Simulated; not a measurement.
Input for the program: R-CCSD(T)/aug-cc-pVTZ on CH5N (SMILES CN).

Input:
```yaml
crystal:
  periodic: [false, false, false]
  atoms:
    - {symbol: C, position_ang: [0.54944608, 0.05273533, 4.28761196]}
    - {symbol: N, position_ang: [-0.66298936, -0.22538896, 3.50936947]}
    - {symbol: H, position_ang: [1.05582139, 0.91830367, 3.86007704]}
    - {symbol: H, position_ang: [1.22778134, -0.79588589, 4.20230415]}
    - {symbol: H, position_ang: [0.36811179, 0.24909758, 5.35017106]}
    - {symbol: H, position_ang: [-1.30440460, 0.55806109, 3.54169012]}
    - {symbol: H, position_ang: [-1.15596177, -1.02876662, 3.88134156]}
basis:
  gaussian:
    orbitals: aug-cc-pVTZ
magnetization: {spin_polarized: false}
correlation: {method: ccsd_t, electrons: outside_noble_gas}
scf: {lower_state_search: off}
```

The head of its log:

```
WARN dft: RAYON_NUM_THREADS=1 ignored (pool sized by the plan → 1); use --threads N
Functional definition: HF
these checks for a lower state are left out or cut short: stability, starts, cluster_reference, orbital_swaps, neighbouring_geometries, increment
integrals: 0.92 GiB planned
1152 factors; integrals over basis functions are off by at most 1.1e-3 eV
mean field: 0.49 GiB planned
mean field evaluation 1: about -2589.6027 eV, gradient 3.3e1 eV
mean field evaluation 2: about -2589.6030 eV, gradient 3.3e1 eV
mean field evaluation 4: about -2592.0072 eV, gradient 2.7e0 eV
mean field evaluation 8: about -2592.0324 eV, gradient 2.0e-4 eV
mean field -2592.03239941 eV, -95.2554337355 hartree, gradient 7.7e-7 eV, S^2 0.000000; 0 other end points of the search recorded, 0 dependent functions left out
2 core orbitals not correlated
reference -2592.03239941 eV, -95.2554337355 hartree; 7, 7 occupied and 198, 198 virtual orbitals, 1152 factors
```

Q: Give the final energy of this run.

A: -95.7061 hartree (reference determinant -95.2554, T1 diagnostic 0.009).
